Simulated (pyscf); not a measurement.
C₄H₄ (SMILES [C]1C2CC12) [singlet] → C₄H₄ (SMILES C12C3C1C23) (rearrangement; singlet surface; C–H broken, C–C, C–H formed). Structures and frequencies: ωB97X-D3(BJ)/def2-SVP in PySCF. Correlated levels are frozen-core, on RHF or UHF. ΔMP2 is the change of the MP2 total energy from the triple- to the quadruple-zeta basis. Energies in kcal/mol from the reactant's lowest minimum found.

```tsv
level	barrier	reaction energy
ωB97X-D3(BJ)/def2-TZVP	(withheld)	+5.9
r²SCAN/def2-TZVP	38.6	+5.0
ωB97M-D3(BJ)/def2-TZVP	43.2	+9.0
HF/def2-TZVP	55.0	+19.3
MP2/def2-QZVPP	40.7	+4.6
CCSD/def2-TZVPP	45.0	+10.1
CCSD(T)/def2-TZVPP + ΔMP2(QZVPP)	(withheld)	(withheld)
```

### Question
Fill in the missing entries.

### Answer

- ωB97X-D3(BJ)/def2-TZVP, barrier: 41.9
- CCSD(T)/def2-TZVPP + ΔMP2(QZVPP), barrier: 43.6
- CCSD(T)/def2-TZVPP + ΔMP2(QZVPP), reaction energy: +9.5

Of the functionals in the table, ωB97M-D3(BJ) is closest to CCSD(T)/def2-TZVPP + ΔMP2(QZVPP) in the barrier (0.5 kcal/mol apart) and r²SCAN least close (5.1 kcal/mol); that level has limits of its own. cyclic C₄H₄ (SMILES [C]1C2CC12) [singlet] lies 47.9 kcal/mol over its isomer HC≡C–CH=CH₂, and others may lie lower still (electronic energy, ωB97M-D3(BJ)). cyclic C₄H₄ (SMILES C12C3C1C23) lies 56.9 kcal/mol over its isomer HC≡C–CH=CH₂, and others may lie lower still (electronic energy, ωB97M-D3(BJ)). One saddle was located; it need not be the lowest between these sides. The CCSD(T) − MP2 part came from the unnamed code, without density fitting, on the same reference.
